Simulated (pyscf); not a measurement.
**Four-centre exchange: HO–Hf(Cl)(Cl)–Cl + H₂ → H₂O + Cl–HfH(Cl)–Cl**

Gas phase, singlet surface, charge 0. Bonds broken: O1–Hf2, H7–H8. Bonds formed: O1–H7, Hf2–H8. PySCF, gas phase, ωB97X-D3(BJ)/def2-SVP geometries.

Transition state (Å):

```xyz
8

O     -1.2468    -0.2636     1.4704
Hf    -0.1977     0.1085    -0.3350
Cl     0.7355     2.0425     0.6130
Cl    -1.8857     0.5487    -1.8747
Cl     1.6503    -0.6379    -1.5657
H     -1.1281     0.0698     2.3685
H     -0.7481    -1.2983     1.1126
H     -0.2333    -1.7832     0.3302
```

One imaginary mode, 1208i cm⁻¹; descent along it reached the two sides named, in the forms told below.

```
bond    change  reactant side (Å)  saddle  product side
------  ------  -----------------  ------  ------------
O1–Hf2  breaks              1.892   2.121         2.315
H7–H8   breaks              0.760   1.055         2.467
O1–H7    forms                2.9   1.203         0.967
Hf2–H8   forms                3.2   2.006         1.836
```

Electronic energies relative to the separated reactants (kJ/mol):

```
level                   barrier  reaction energy  reverse barrier
----------------------  -------  ---------------  ---------------
ωB97X-D3(BJ)/def2-TZVP    141.3           +176.1            -34.8
PBE/def2-TZVP             129.0           +169.5            -40.5
r²SCAN/def2-TZVP          134.7           +180.8            -46.2
B3LYP-D3(BJ)/def2-TZVP    143.5           +173.6            -30.1
PBE0-D3(BJ)/def2-TZVP     130.1           +167.3            -37.2
M06-2X/def2-TZVP          148.1           +175.8            -27.7
ωB97M-D3(BJ)/def2-TZVP    144.7           +168.9            -24.1
HF/def2-TZVP              192.5           +156.0             36.4
```

With ωB97M-D3(BJ)/def2-TZVP energies and thermal terms (ideal gas, 1 atm, RRHO with modes under 100 cm⁻¹ raised to 100, one conformer, R ln 2 for chiral ones without a mode under 150 cm⁻¹), in kJ/mol:

| T (K) | ΔH‡ | ΔG‡ | ΔH | ΔG |
|---|---|---|---|---|
| 298 | 148.7 | 183.3 | +178.9 | +171.1 |
| 600 | 144.3 | 220.4 | +173.7 | +165.3 |
| 900 | 143.1 | 258.8 | +169.8 | +161.9 |
| 1200 | 143.6 | 297.4 | +167.0 | +159.8 |

On the product side the descent ends in an adduct with a Hf–O contact, 87.0 kJ/mol under the separated species and 52.2 kJ/mol under the saddle at ωB97X-D3(BJ)/def2-TZVP. At ωB97X-D3(BJ)/def2-TZVP, PBE, r²SCAN, B3LYP-D3(BJ), PBE0-D3(BJ), M06-2X, ωB97M-D3(BJ) the saddle lies under the separated products, which points to a path from their complex (located at ωB97X-D3(BJ) alone), and parting the products costs more than the saddle. What is counted as broken (Hf–O) persists as a longer contact in the product adduct; parting that adduct is a step of its own. At the saddle there is also a short H–Hf contact that neither side keeps. One saddle was located; it need not be the lowest between these sides. Elements past Kr carry the def2 core potentials, without spin-orbit coupling.
